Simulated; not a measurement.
The inner images of a band of C3H4N (8 atoms, charge -1, multiplicity 1) are given out of order.

Level of theory: RKS PBE/def2-SVP.

First end point:

```xyz
8
Properties=species:S:1:pos:R:3
C 1.217 1.207 0.569
C 0.806 0.056 -0.026
N -0.177 -0.423 -0.684
C -1.251 -1.174 -0.540
H 2.231 1.313 1.003
H 0.564 2.109 0.669
H -1.805 -1.514 -1.438
H -1.585 -1.573 0.447
```

Last end point:

```xyz
8
Properties=species:S:1:pos:R:3
C 1.216 1.205 0.569
C 0.809 0.053 -0.028
N -0.175 -0.424 -0.686
C -1.249 -1.172 -0.540
H 2.230 1.314 1.001
H 0.559 2.105 0.670
H -1.583 -1.569 0.449
H -1.808 -1.512 -1.435
```

Problem. Put them in order from the first end to the last, with their energies above the first end.
A.
```xyz
8
Properties=species:S:1:pos:R:3
C 1.319 1.366 0.473
C 0.371 0.448 0.091
N -0.446 -0.358 -0.283
C -1.440 -1.170 -0.758
H 2.343 1.023 0.718
H 1.002 2.276 1.013
H -1.031 -2.047 -1.307
H -2.118 -1.538 0.053
```
B.
```xyz
8
Properties=species:S:1:pos:R:3
C 1.318 1.432 0.392
C 0.393 0.428 0.088
N -0.393 -0.400 -0.257
C -1.284 -1.271 -0.944
H 2.289 1.053 0.771
H 0.911 2.240 1.033
H -0.960 -2.313 -0.668
H -2.273 -1.169 -0.416
```
C.
```xyz
8
Properties=species:S:1:pos:R:3
C 1.247 1.329 0.582
C 0.240 0.597 0.044
N -0.376 -0.352 -0.457
C -1.286 -1.301 -0.597
H 2.230 0.906 0.898
H 1.128 2.413 0.785
H -1.267 -1.934 -1.505
H -1.917 -1.657 0.250
```
D.
```xyz
8
Properties=species:S:1:pos:R:3
C 1.274 1.367 0.515
C 0.453 0.381 0.064
N -0.359 -0.413 -0.377
C -1.156 -1.450 -0.686
H 2.346 1.193 0.722
H 0.873 2.313 0.934
H -1.380 -2.189 0.120
H -2.051 -1.201 -1.291
```
E.
```xyz
8
Properties=species:S:1:pos:R:3
C 1.254 1.299 0.586
C 0.545 0.278 0.054
N -0.311 -0.387 -0.552
C -1.336 -1.236 -0.574
H 2.298 1.154 0.940
H 0.863 2.336 0.718
H -1.583 -1.740 -1.529
H -1.730 -1.703 0.357
```

Solution. E (+0.06 eV), C (+0.11 eV), A (+0.61 eV), B (+1.00 eV), D (+0.34 eV).

Run time: 3.2 min on 1 thread of Arm Neoverse V2, with other jobs on the host, peak memory 0.16 GiB.
